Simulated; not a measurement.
Compounds of C with 4 ligands, in which F is traded for H. Quantity: electronic atomisation energy to ground-state atoms, in kcal/mol. Structures are relaxed separately at B3LYP-D3(BJ)/def2-TZVP. Valence correlation only, unless marked. Open shells are spin-unrestricted. Spin-orbit coupling is left out. No relativistic terms. CBS marks a two-point X^-3 extrapolation of the correlation energy; Hartree-Fock from the larger set. [CCSD(T)-MP2]/basis is that difference in the basis named. The first level has limits of its own: it lacks core correlation, which all-electron functionals hold.

```csv
n(H),species (SMILES),"RI-MP2/CBS(aug-cc-pVTZ,aug-cc-pVQZ)+[CCSD(T)-MP2]/aug-cc-pVTZ",PBE/def2-TZVPD,PBE0-D4/def2-TZVPD (unnamed code + dftd4)
0,FC(F)(F)F,478.8,502.4,478.9
1,FC(F)F,?,?,?
2,FCF,438.2,450.4,436.6
4,C (CH4),420.4,419.5,417.5
```

Question: Fit a straight line through the known rows at each level by least squares, predict the withheld row (n(H) = 1), and compare with the run.

Answer: 
- The known rows have mean n(H) = 2 and Σ(n(H) - mean)² = 8.
- RI-MP2/CBS(aug-cc-pVTZ,aug-cc-pVQZ)+[CCSD(T)-MP2]/aug-cc-pVTZ: mean 445.80, Σ(n(H) - mean)(y - mean) = -116.80, slope -14.60 kcal/mol a step; the line gives 445.80 + (-14.60)×(1 - 2) = 460.4; the run gives 459.8, -0.6 from the line, whose largest residual on the known rows is 7.6.
- PBE/def2-TZVPD: mean 457.43, Σ(n(H) - mean)(y - mean) = -165.80, slope -20.73 kcal/mol a step; the line gives 457.43 + (-20.73)×(1 - 2) = 478.2; the run gives 478.1, -0.1 from the line, whose largest residual on the known rows is 7.0.
- PBE0-D4/def2-TZVPD: mean 444.33, Σ(n(H) - mean)(y - mean) = -122.80, slope -15.35 kcal/mol a step; the line gives 444.33 + (-15.35)×(1 - 2) = 459.7; the run gives 458.9, -0.8 from the line, whose largest residual on the known rows is 7.7.
- PBE minus the first level along the series: +23.6, +18.3, +12.2, -0.9 kcal/mol.
